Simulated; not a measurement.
# H2Al–N⁺, doublet: the ladder up to full CI

Geometry: that of the H2Al–N, singlet, kept fixed.

| atom | x (Å) | y (Å) | z (Å) |
| --- | --- | --- | --- |
| Al | 0.0000 | 0.0000 | 0.5587 |
| N | 0.0000 | 0.0000 | -1.2509 |
| H | 0.0000 | 1.4429 | 1.2135 |
| H | 0.0000 | -1.4429 | 1.2135 |

Basis 6-31G. Correlated methods freeze the noble-gas cores, which leaves 9 electrons in 20 orbitals. Prefix R: restricted or restricted open-shell reference; prefix U: unrestricted. Active spaces: valence = (9e, 10o) chosen from the atoms' valence shells.

Full CI is exact within this basis and frozen core; it isn't the basis-set limit. The frozen core follows each run's orbitals, which can shift R against U totals by a few meV.

For open shells CISD and CISDTQ are restricted-active-space CI with the open shells as a complete middle space.

```
UHF ⟨S²⟩                          : 1.670
T1 diagnostic (RCCSD)             : 0.0970
largest doubles amplitude (RCCSD) : 0.143
T1 diagnostic (UCCSD)             : 0.0803
```

```json
{"level": "RMP2", "E − E(RHF) (eV)": "-2.2993"}
{"level": "RCCSD", "E − E(RHF) (eV)": "-3.5153"}
{"level": "RCCSD(T)", "E − E(RHF) (eV)": "-3.7280"}
```

Q: Estimate how far full CI in 6-31G lies from RCCSD(T). The table doesn't fix it; the size of (T) and the diagnostics are the guide.

A: Full CI in 6-31G lies 9.1 kJ/mol below RCCSD(T), which is 45 % of the (T) step (-20.5 kJ/mol). T1 is raised, a doubles amplitude is large, and the rest is a large part of (T). The miss exceeds 1 kcal/mol.

The other levels:

```json
{"level": "UHF†", "E − E(full CI) (kJ/mol)": "275.7", "share of correlation (%)": "–", "wall time": "–"}
{"level": "UMP2†", "E − E(full CI) (kJ/mol)": "92.9", "share of correlation (%)": "–", "wall time": "–"}
{"level": "CISD", "E − E(full CI) (kJ/mol)": "57.6", "share of correlation (%)": "84.38", "wall time": "1.3 s"}
{"level": "UCCSD*†", "E − E(full CI) (kJ/mol)": "-80.5", "share of correlation (%)": "–", "wall time": "–"}
{"level": "UCCSD(T)*†", "E − E(full CI) (kJ/mol)": "-132.3", "share of correlation (%)": "–", "wall time": "8.5 s"}
{"level": "BCCD(T)", "E − E(full CI) (kJ/mol)": "11.7", "share of correlation (%)": "96.83", "wall time": "3.6 s"}
{"level": "RCCSDT", "E − E(full CI) (kJ/mol)": "1.7", "share of correlation (%)": "99.53", "wall time": "–"}
{"level": "UCCSDT*†", "E − E(full CI) (kJ/mol)": "-132.9", "share of correlation (%)": "–", "wall time": "–"}
{"level": "CISDTQ", "E − E(full CI) (kJ/mol)": "2.7", "share of correlation (%)": "99.27", "wall time": "18 s"}
{"level": "RCCSDT(Q)", "E − E(full CI) (kJ/mol)": "-0.6", "share of correlation (%)": "100.16", "wall time": "7.5 s"}
{"level": "UCCSDT(Q)*†", "E − E(full CI) (kJ/mol)": "-136.6", "share of correlation (%)": "–", "wall time": "14 s"}
{"level": "RCCSDTQ", "E − E(full CI) (kJ/mol)": "0.1", "share of correlation (%)": "99.98", "wall time": "63 s (H100)"}
{"level": "UCCSDTQ*†", "E − E(full CI) (kJ/mol)": "-133.9", "share of correlation (%)": "–", "wall time": "63 s (H100)"}
{"level": "CASSCF (valence space)", "E − E(full CI) (kJ/mol)": "104.6", "share of correlation (%)": "71.64", "wall time": "–"}
{"level": "NEVPT2 (valence space)", "E − E(full CI) (kJ/mol)": "26.2", "share of correlation (%)": "92.90", "wall time": "8 s"}
{"level": "MRCISD (valence space)", "E − E(full CI) (kJ/mol)": "4.6", "share of correlation (%)": "98.76", "wall time": "–"}
{"level": "MRCISD+Q (valence space)", "E − E(full CI) (kJ/mol)": "2.6", "share of correlation (%)": "99.30", "wall time": "13 s"}
```

An asterisk marks runs whose energy the program itself flagged as in doubt. A dagger marks rows that describe another state than the reference (another or a broken symmetry, a higher spin or other natural occupations), so the difference isn't the method's error.

The correlation energy at full CI, counted from RHF, is -3.823 eV. That run took 25 s on 2 threads of AMD EPYC 7R13 with a shared H100 80 GB, shared host over 18,783,488 determinants.

Times hold each run's SCF and search for its determinant on a shared host, so for small cases they say little of a method's own cost; rows without a card ran on 1 thread of AMD EPYC 7R13.

Not variational, and here over 5 meV under the exact energy: RCCSDT(Q).

Unrestricted levels hold only the spin's projection, and here they fall towards a lower state of higher spin.

The full-CI state has the irrep B1 of C2v, in the program's axes.

Natural occupations of full CI about the gap: 1.975 1.953 1.890 1.766 0.988 0.271 0.065 0.028 0.019 0.018; effectively unpaired electrons, Σ n²(2−n)², 1.47.
